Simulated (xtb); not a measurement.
xtb input (GFN2-xTB):

```bash
xtb mol.xyz --gfn 2 --sp --chrg -1 --uhf 0
```
mol.xyz:
```
9

C      0.00080378    -0.02177211     0.41324146
C     -0.00024699    -0.78565312    -0.85206570
C     -0.00289049     0.75882242    -0.86330175
C      0.00340449    -0.09814573     1.74489492
H     -0.90817693    -1.28775662    -1.19152984
H      0.90811688    -1.28467239    -1.19490016
H      0.90395000     1.25679477    -1.21086112
H     -0.91270055     1.25370994    -1.20749014
H      0.00238584     0.94241549     2.14816769
```

End of the output:

```
         :::::::::::::::::::::::::::::::::::::::::::::::::::::
         ::                     SUMMARY                     ::
         :::::::::::::::::::::::::::::::::::::::::::::::::::::
         :: total energy             -11.131301777102 Eh    ::
         :: gradient norm              0.040944273507 Eh/a0 ::
         :: HOMO-LUMO gap              3.918052042751 eV    ::
         ::.................................................::
         :: SCC energy               -11.307458752788 Eh    ::
         :: -> isotropic ES            0.131980383618 Eh    ::
         :: -> anisotropic ES          0.009672033695 Eh    ::
         :: -> anisotropic XC          0.006308550332 Eh    ::
         :: -> dispersion             -0.005171869808 Eh    ::
         :: repulsion energy           0.176156975686 Eh    ::
         :: add. restraining           0.000000000000 Eh    ::
         :: total charge              -1.000000000000 e     ::
         :::::::::::::::::::::::::::::::::::::::::::::::::::::

           -------------------------------------------------
          |                Property Printout                |
           -------------------------------------------------

    * Orbital Energies and Occupations

         #    Occupation            Energy/Eh            Energy/eV
      -------------------------------------------------------------
         1        2.0000           -0.4037785             -10.9874
         2        2.0000           -0.3571751              -9.7192
         3        2.0000           -0.3298415              -8.9754
         4        2.0000           -0.3053355              -8.3086
         5        2.0000           -0.2945148              -8.0142
         6        2.0000           -0.2527254              -6.8770
         7        2.0000           -0.2237407              -6.0883
         8        2.0000           -0.1982104              -5.3936
         9        2.0000           -0.1648461              -4.4857
        10        2.0000           -0.1094004              -2.9769
        11        2.0000           -0.0586882              -1.5970 (HOMO)
        12                          0.0852976               2.3211 (LUMO)
        13                          0.1902172               5.1761
Note: The following floating-point exceptions are signalling: IEEE_UNDERFLOW_FLAG IEEE_DENORMAL
normal termination of xtb
        14                          0.3084706               8.3939
        15                          0.3139960               8.5443
        16                          0.3962007              10.7812
        17                          0.4330227              11.7831
        18                          0.4504874              12.2584
        19                          0.5097157              13.8701
        20                          0.5284864              14.3808
        21                          0.9776798              26.6040
      -------------------------------------------------------------
                  HL-Gap            0.1439858 Eh            3.9181 eV
             Fermi-level            0.0133047 Eh            0.3620 eV

     #   Z          covCN         q      C6AA      α(0)
     1   6 C        2.936    -0.078    29.938     8.973
     2   6 C        3.800    -0.065    21.744     6.639
     3   6 C        3.799    -0.075    21.929     6.668
     4   6 C        1.901    -0.372    43.042    10.596
     5   1 H        0.924    -0.065     4.488     3.313
     6   1 H        0.924    -0.065     4.488     3.313
     7   1 H        0.924    -0.071     4.645     3.371
     8   1 H        0.924    -0.071     4.645     3.371
     9   1 H        0.921    -0.139     7.136     4.178

 Mol. C6AA /au·bohr⁶  :       1059.701809
 Mol. C8AA /au·bohr⁸  :      23641.670963
 Mol. α(0) /au        :         50.420890

Wiberg/Mayer (AO) data.
largest (>0.10) Wiberg bond orders for each atom

 ---------------------------------------------------------------------------
     #   Z sym  total        # sym  WBO       # sym  WBO       # sym  WBO
 ---------------------------------------------------------------------------
     1   6 C    3.846 --     4 C    1.976     2 C    0.954     3 C    0.895
     2   6 C    3.897 --     5 H    0.971     6 H    0.971     1 C    0.954
                             3 C    0.948
     3   6 C    3.874 --     8 H    0.971     7 H    0.971     2 C    0.948
                             1 C    0.895
     4   6 C    3.068 --     1 C    1.976     9 H    0.935
     5   1 H    0.996 --     2 C    0.971
     6   1 H    0.996 --     2 C    0.971
     7   1 H    0.995 --     3 C    0.971
     8   1 H    0.995 --     3 C    0.971
     9   1 H    0.981 --     4 C    0.935
 ---------------------------------------------------------------------------

Topologies differ in total number of bonds
Writing topology from bond orders to xtbtopo.mol

molecular dipole:
                 x           y           z       tot (Debye)
 q only:       -0.002      -0.205      -1.003
   full:       -0.004       0.251      -1.781       4.572
molecular quadrupole (traceless):
                xx          xy          yy          xz          yz          zz
 q only:        4.429       0.002       2.154      -0.019      -1.050      -6.583
  q+dip:        5.214       0.007       2.505      -0.027       1.488      -7.720
   full:        6.021       0.009       2.714      -0.030       1.780      -8.735

           -------------------------------------------------
          | TOTAL ENERGY              -11.131301777102 Eh   |
          | GRADIENT NORM               0.040944273507 Eh/α |
          | HOMO-LUMO GAP               3.918052042751 eV   |
           -------------------------------------------------

------------------------------------------------------------------------
------------------------------------------------------------------------
 total:
 SCF:
```
